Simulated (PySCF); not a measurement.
**C₄H₁₁N: calculation and literature**

Molfile (atoms numbered from 1):
```
C4H11N
     RDKit          3D

 16 15  0  0  0  0  0  0  0  0999 V2000
    2.2486   -0.9326    0.0159 C   0  0  0  0  0  0  0  0  0  0  0  0
    1.2492    0.1659   -0.3048 C   0  0  0  0  0  0  0  0  0  0  0  0
   -0.1759   -0.1832    0.0905 C   0  0  0  0  0  0  0  0  0  0  0  0
   -1.1035    0.8550   -0.2836 N   0  0  0  0  0  0  0  0  0  0  0  0
   -2.4734    0.5792    0.0607 C   0  0  0  0  0  0  0  0  0  0  0  0
    3.2724   -0.6402   -0.2614 H   0  0  0  0  0  0  0  0  0  0  0  0
    2.0106   -1.8610   -0.5279 H   0  0  0  0  0  0  0  0  0  0  0  0
    2.2523   -1.1733    1.0913 H   0  0  0  0  0  0  0  0  0  0  0  0
    1.5456    1.0978    0.2110 H   0  0  0  0  0  0  0  0  0  0  0  0
    1.2598    0.3992   -1.3823 H   0  0  0  0  0  0  0  0  0  0  0  0
   -0.2054   -0.4250    1.1803 H   0  0  0  0  0  0  0  0  0  0  0  0
   -0.4767   -1.1149   -0.4243 H   0  0  0  0  0  0  0  0  0  0  0  0
   -0.8092    1.7415    0.1198 H   0  0  0  0  0  0  0  0  0  0  0  0
   -2.8302   -0.3018   -0.4989 H   0  0  0  0  0  0  0  0  0  0  0  0
   -2.6491    0.3677    1.1397 H   0  0  0  0  0  0  0  0  0  0  0  0
   -3.1157    1.4258   -0.2259 H   0  0  0  0  0  0  0  0  0  0  0  0
  1  2  1  0
  2  3  1  0
  3  4  1  0
  4  5  1  0
  1  6  1  0
  1  7  1  0
  1  8  1  0
  2  9  1  0
  2 10  1  0
  3 11  1  0
  3 12  1  0
  4 13  1  0
  5 14  1  0
  5 15  1  0
  5 16  1  0
M  END
```

What is known from experiment: δ $^{13}$C C3 54.0; C2 23.2; C1 12.5 ppm (measured; solution, not stated per compound (mostly CDCl3 or CCl4); Pretsch, Buehlmann, Badertscher, Structure Determination of Organic Compounds, 4th ed. (2009)).

Calculated, not measured (PySCF): PBE0-D3(BJ)/def2-SVP geometry, NMR shieldings at PBE0/pcSseg-1/GIAO. One conformer, one averaged value for each set of equivalent atoms, relativity neglected, gas phase.

(1) What does the calculation give, and how does it compare?

(2) How far are the unscaled $^{13}$C shifts from the references?

Answers

(1) 
Reference values: measured (solution, not stated per compound (mostly CDCl3 or CCl4); Pretsch, Buehlmann, Badertscher, Structure Determination of Organic Compounds, 4th ed. (2009)).
```csv
atoms,quantity,reference,computed,"computed, scaled"
C3,δ $^{13}$C,54.0,57.5,54.9
C2,δ $^{13}$C,23.2,27.6,26.0
C1,δ $^{13}$C,12.5,13.6,12.5
```

Computed shifts are σ(ref) − σ with the named reference compound (TMS for H and C) calculated as an isolated molecule at the same level. The measured values may be among those fitted. Scaled to experiment by linear calibration (H and C: mostly CDCl3 data, vs TMS): $^{13}$C (scatter 1.9 ppm rms, 2.3 ppm with the 23 outliers that the fit left out). Occasional misses reach two or three times the rms, and more in compound classes unlike the fitted ones.

(2) Mean signed difference +3.00 ppm, mean absolute 3.00 ppm over 3 comparisons; the largest is +4.4 ppm at C2 (sp3 CH2).

The PBE0/pcSseg-1 NMR shielding run behind this (16 atoms in its input) took 20 s on one thread (processor not recorded).
